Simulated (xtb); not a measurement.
# C3H6O2 (propionic acid): GFN0-xTB

What is the energy change on altering one bond length of C3H6O2 (propionic acid) at GFN0-xTB? 

The calculation is run with xtb 6.7.1 later snapshot.

11 further runs of the same task are left out: 11 set aside as unsound or not needed.

### Step 1. The molecule

C3H6O2 has 11 atoms, charge 0, and is taken as a singlet. As SMILES, `CCC(=O)O`. The coordinates come from a GFN2-xTB relaxation. This is one conformer, not always the lowest.

Bond lengths: C1–C2 1.522 Å, C2–C3 1.507 Å, C3–O4 1.200 Å, C3–O5 1.343 Å, C1–H6 1.087 Å, C1–H7 1.087 Å, C1–H8 1.087 Å, C2–H9 1.092 Å, C2–H10 1.092 Å, O5–H11 0.970 Å. Some angles: C1–C2–C3 112.0°, C2–C3–O4 126.3°, C2–C3–O5 111.4°, O4–C3–O5 122.3°, C1–C2–H9 111.1°, C1–C2–H10 111.1°, C3–C2–H9 107.6°, C3–C2–H10 107.6°, C2–C1–H6 110.3°, C2–C1–H7 110.3°.

### Step 2. Energy and gradient at GFN0-xTB

File input.inp:

```
$chrg 0
$spin 0
$end
```

File mol.xyz:

```xyz
11

C     -0.78446     1.13089     0.55018
C      0.34894     0.11777     0.48591
C      0.22597    -0.79217    -0.70956
O     -0.63822    -0.75947    -1.54093
O      1.22931    -1.68393    -0.75091
H     -1.74198     0.62163     0.61924
H     -0.79399     1.74295    -0.34806
H     -0.66523     1.77702     1.41598
H      1.31868     0.61659     0.42375
H      0.36548    -0.51043     1.37936
H      1.13550    -2.26086    -1.52497
```

Command:

```bash
$ xtb mol.xyz -I input.inp --grad --gfn 0 > out.txt 2> xtb.err
```

Standard output:

```text
* xtb version 6.7.1
   ID    Z sym.   atoms
    1    6 C      1-3
    2    8 O      4, 5
    3    1 H      6-11

           -------------------------------------------------
          |                Calculation Setup                |
           -------------------------------------------------

          program call               : xtb mol.xyz -I input.inp --grad --gfn 0
          coordinate file            : mol.xyz
          omp threads                :                     1

           -------------------------------------------------
          |                 G F N 0 - x T B                 |
           -------------------------------------------------

      * Hamiltonian:
        H0-scaling (s, p, d)           2.000000    2.486800    2.270000
        zeta-weighting                 1.000000
      * Dispersion:
        s8                             2.850000
        a1                             0.800000
        a2                             4.600000
        s9                             0.000000
      * Repulsion:
        kExp                           1.500000
        rExp                           1.000000
      * Coulomb:
        alpha                          0.000000
        third order                    atomic
        anisotropic                    false
      * Polar bond correction:
        rad-shift                      0.053700
        strength                      -0.012900
        en-exp                         3.484700
        en-scale                       0.509700

          ...................................................
          :                      SETUP                      :
          :.................................................:
          :  # basis functions                  32          :
          :  # atomic orbitals                  32          :
          :  # shells                           22          :
          :  # electrons                        30          :
          :  electronic temp.          300.0000000     K    :
          :  accuracy                    1.0000000          :
          :  -> integral cutoff          0.2500000E+02      :
          :  -> integral neglect         0.1000000E-07      :
          ...................................................
  Checking positiv definite overlap ...  done.

         #    Occupation            Energy/Eh            Energy/eV
      -------------------------------------------------------------
         1        2.0000           -0.6979630             -18.9925
       ...           ...                  ...                  ...
         9        2.0000           -0.5132838             -13.9672
        10        2.0000           -0.5085377             -13.8380
        11        2.0000           -0.4983241             -13.5601
        12        2.0000           -0.4864786             -13.2378
        13        2.0000           -0.4582317             -12.4691
        14        2.0000           -0.4272404             -11.6258
        15        2.0000           -0.4106339             -11.1739 (HOMO)
        16                         -0.2383133              -6.4848 (LUMO)
        17                         -0.1576994              -4.2912
        18                         -0.1560369              -4.2460
        19                         -0.1215283              -3.3070
        20                         -0.1044094              -2.8411
       ...                                ...                  ...
        32                          0.4421509              12.0315
      -------------------------------------------------------------
                  HL-Gap            0.1723207 Eh            4.6891 eV
             Fermi-level            0.0000000 Eh            0.0000 eV

 EHT (total)                   0 d,  0 h,  0 min,  0.001 sec
 EHT setup                      ...        0 min,  0.000 sec (  2.579%)
 Coordination number            ...        0 min,  0.000 sec (  1.340%)
 EEQ model density              ...        0 min,  0.000 sec (  7.635%)
 D4 Dispersion                  ...        0 min,  0.000 sec (  5.457%)
 Integral evaluation            ...        0 min,  0.000 sec ( 23.667%)
 Cholesky factorization         ...        0 min,  0.000 sec (  1.706%)
 Zeroth order Hamiltonian       ...        0 min,  0.000 sec ( 15.507%)
 Gradient calculation           ...        0 min,  0.001 sec ( 38.083%)

         :::::::::::::::::::::::::::::::::::::::::::::::::::::
         ::                     SUMMARY                     ::
         :::::::::::::::::::::::::::::::::::::::::::::::::::::
         :: total energy             -16.232437317496 Eh    ::
         :: gradient norm              0.036570961284 Eh/a0 ::
         :: HOMO-LUMO gap              4.689083693155 eV    ::
         ::.................................................::
         :: H0 energy                -16.312886055082 Eh    ::
         :: repulsion energy           0.185982051518 Eh    ::
         :: electrostat energy        -0.078377392302 Eh    ::
         :: -> Gsolv                   0.000000000000 Eh    ::
         ::    -> Gsasa                0.000000000000 Eh    ::
         ::    -> Gshift               0.000000000000 Eh    ::
         :: dispersion energy         -0.002382193151 Eh    ::
         :: short-range corr.         -0.024773728479 Eh    ::
         :: add. restraining           0.000000000000 Eh    ::
         :: total charge               0.000000000000 e     ::
         :::::::::::::::::::::::::::::::::::::::::::::::::::::

           -------------------------------------------------
          |                Property Printout                |
           -------------------------------------------------

    * Orbital Energies and Occupations

         #    Occupation            Energy/Eh            Energy/eV
      -------------------------------------------------------------
         1        2.0000           -0.6979630             -18.9925
       ...           ...                  ...                  ...
         3        2.0000           -0.6337242             -17.2445
         4        2.0000           -0.6165337             -16.7767
         5        2.0000           -0.5835573             -15.8794
         6        2.0000           -0.5570507             -15.1581
         7        2.0000           -0.5511849             -14.9985
         8        2.0000           -0.5288098             -14.3896
         9        2.0000           -0.5132838             -13.9672
        10        2.0000           -0.5085377             -13.8380
        11        2.0000           -0.4983241             -13.5601
        12        2.0000           -0.4864786             -13.2378
        13        2.0000           -0.4582317             -12.4691
        14        2.0000           -0.4272404             -11.6258
        15        2.0000           -0.4106339             -11.1739 (HOMO)
        16                         -0.2383133              -6.4848 (LUMO)
        17                         -0.1576994              -4.2912
        18                         -0.1560369              -4.2460
        19                         -0.1215283              -3.3070
        20                         -0.1044094              -2.8411
        21                         -0.0868885              -2.3644
        22                         -0.0690568              -1.8791
        23                          0.0285860               0.7779
        24                          0.0664150               1.8072
        25                          0.1546042               4.2070
        26                          0.1756973               4.7810
       ...                                ...                  ...
        32                          0.4421509              12.0315
      -------------------------------------------------------------
                  HL-Gap            0.1723207 Eh            4.6891 eV
             Fermi-level            0.0000000 Eh            0.0000 eV

     #   Z          covCN         q      C6AA      α(0)
     1   6          3.753    -0.370    31.859     8.145
     2   6          3.802    -0.186    26.998     7.488
     3   6          2.689     0.630    17.978     6.917
     4   8          0.856    -0.569    25.294     6.748
     5   8          1.660    -0.614    25.311     6.806
     6   1          0.925     0.178     1.219     1.727
     7   1          0.925     0.178     1.215     1.724
     8   1          0.925     0.146     1.419     1.863
     9   1          0.924     0.125     1.571     1.960
    10   1          0.924     0.125     1.570     1.960
    11   1          0.804     0.357     0.573     1.189

 Mol. C6AA /au·bohr⁶  :       1005.609178
 Mol. C8AA /au·bohr⁸  :      22220.695199
 Mol. α(0) /au        :         46.526754

Wiberg/Mayer (AO) data.
largest (>0.10) Wiberg bond orders for each atom

 ---------------------------------------------------------------------------
     #   Z sym  total        # sym  WBO       # sym  WBO       # sym  WBO
 ---------------------------------------------------------------------------
     1   6      3.980 --     2      1.024     8      0.985     6      0.981
                             7      0.981
     2   6      3.987 --     1      1.024     3      0.970    10      0.961
                             9      0.961
     3   6      3.873 --     4      1.685     5      1.200     2      0.970
     4   8      1.984 --     3      1.685     5      0.192
     5   8      2.408 --     3      1.200    11      0.974     4      0.192
     6   1      0.985 --     1      0.981
     7   1      0.985 --     1      0.981
     8   1      0.982 --     1      0.985
     9   1      0.988 --     2      0.961
    10   1      0.988 --     2      0.961
    11   1      1.011 --     5      0.974
 ---------------------------------------------------------------------------

Topologies differ in total number of bonds
Writing topology from bond orders to xtbtopo.mol

 dipole moment from electron density (au)
     X       Y       Z
   0.8898  -0.3208   0.5176  total (Debye):    2.741

           -------------------------------------------------
          | TOTAL ENERGY              -16.232437317496 Eh   |
          | GRADIENT NORM               0.036570961284 Eh/α |
          | HOMO-LUMO GAP               4.689083693155 eV   |
           -------------------------------------------------

------------------------------------------------------------------------
------------------------------------------------------------------------
 total:
 * wall-time:     0 d,  0 h,  0 min,  0.007 sec
 *  cpu-time:     0 d,  0 h,  0 min,  0.007 sec
 * ratio c/w:     0.997 speedup
 SCF:
 * wall-time:     0 d,  0 h,  0 min,  0.001 sec
 *  cpu-time:     0 d,  0 h,  0 min,  0.001 sec
 * ratio c/w:     0.981 speedup
```

Standard error:

```text
normal termination of xtb
```

It took 0.017 s on 1 thread of Arm Neoverse V2, shared host.

(Continued in part 2 of 2.)
